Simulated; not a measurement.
**How the smallest direct gap on the k points sampled of antifluorite Mg₂Sn moves with the method**

No measured value is used here.

```tsv
level (code)	value (eV)
B3LYP (VWN-RPA form)	2.39
CAM-B3LYP	4.30
HSE06	2.03
Hartree–Fock	6.81
G0W0@HSE06	2.14 ± 0.02
```

Computed values are for a static lattice. Levels without +SOC have no spin–orbit coupling; where heavier elements are present it shifts gaps, mostly down, and can invert bands.  A ± on a computed value is a rough bar: the spread of its extrapolation, a floor set from checks against published values, or a statistical error. G0W0@HSE06: filled d or f shells below the valence bands can shift G0W0 gaps through exchange with them, which wasn't tested here. G0W0@HSE06: GW on a hybrid start was not checked against another program. Values are at the measured cell. The program's density-functional and Hartree–Fock values are scalar-relativistic unless marked +SOC, with PAW data made under PBE.

The program is an electronic-structure code.
